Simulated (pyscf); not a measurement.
Cl–Ta(Cl)(Cl)(Cl)–Cl + silane (SiH₄) -> H₃Si–Cl + Cl–TaH(Cl)(Cl)–Cl, a four-centre exchange (singlet surface; Cl–Ta, H–Si broken, Cl–Si, H–Ta formed). PySCF, gas phase, ωB97X-D3(BJ)/def2-SVP geometries. Energies in kcal/mol from the separated reactants.

Small-basis levels: PySCF, no dispersion term, spherical d functions. AM1 to PM7: differences of heats of formation from MOPAC, which are fitted to 298 K values and so differ in kind from electronic energies by zero-point and thermal terms. GFN2-xTB: tblite. Cost: rough CPU time at the saddle relative to B3LYP/6-31G*+LANL2DZ, from one job on a shared machine.

| level | barrier | reaction energy | cost |
|---|---|---|---|
| SVWN5/6-31G*+LANL2DZ | 6.3 | +9.5 | 1 |
| BP86/6-31G*+LANL2DZ | 20.1 | +7.2 | 2 |
| PBE/6-31G*+LANL2DZ | 17.5 | +7.3 | 2 |
| B3LYP/LANL2DZ | 32.4 | +15.3 | 0.5 |
| M06-2X/6-31G*+LANL2DZ | 15.1 | +1.5 | 2 |
| PBE/def2-SVP | 21.4 | +13.3 | 2 |
| GFN2-xTB | -0.1 | +10.3 | – |
| PM6 | 16.1 | +13.5 | – |
| PM7 | 49.2 | +24.5 | – |
| ωB97M-D3(BJ)/def2-TZVP | 17.6 | +6.2 | – |

Against the last row the barrier runs from -17.7 (GFN2-xTB) to +31.6 kcal/mol (PM7). At SVWN5/6-31G*+LANL2DZ, GFN2-xTB this geometry lies under one side, so the entry may be no barrier of that level: it is a single point on another level's saddle. ωB97M-D3(BJ)/def2-TZVP has limits of its own. On the reactant side the descent ends in an adduct with a H–Ta contact, 6.9 kcal/mol under the separated species and 19.6 kcal/mol under the saddle at ωB97X-D3(BJ)/def2-TZVP. On the product side the descent ends in an adduct with a Cl–Ta contact, 9.0 kcal/mol under the separated species and 11.7 kcal/mol under the saddle at ωB97X-D3(BJ)/def2-TZVP. What is counted as formed (H–Ta) is already present as a longer contact in the reactant adduct; forming that adduct is a step of its own. What is counted as broken (Cl–Ta) persists as a longer contact in the product adduct; parting that adduct is a step of its own. At ωB97X-D3(BJ)/def2-TZVP the barrier from the zero used here is 12.7 kcal/mol. One saddle was located; it need not be the lowest between these sides. In the def2 sets elements past Kr carry core potentials, without spin-orbit coupling.
